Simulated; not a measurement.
Problem. Name a neutral molecule of C, N and H with HOMO–LUMO gap (PBE/def2-TZVPP) between 5.55 and 5.85 eV and HOMO–LUMO gap (ωB97M-V/def2-TZVPP) between 11.65 and 11.95 eV (PBE0-D4/def2-TZVP geometry).

Solution. `C#CCCN` (5.67 eV, 11.86 eV); `NCC1CC1` (5.71 eV, 11.79 eV). Other molecules can fit too; these were computed, each in one conformer that needn't be the lowest.

Wall-clock times of runs on species here: PBE0-D4/def2-TZVP relaxation (2 runs), 25 to 28 s each. They ran on 4 threads of Arm Neoverse N1 or Arm Neoverse V1. Shared hosts; development build.
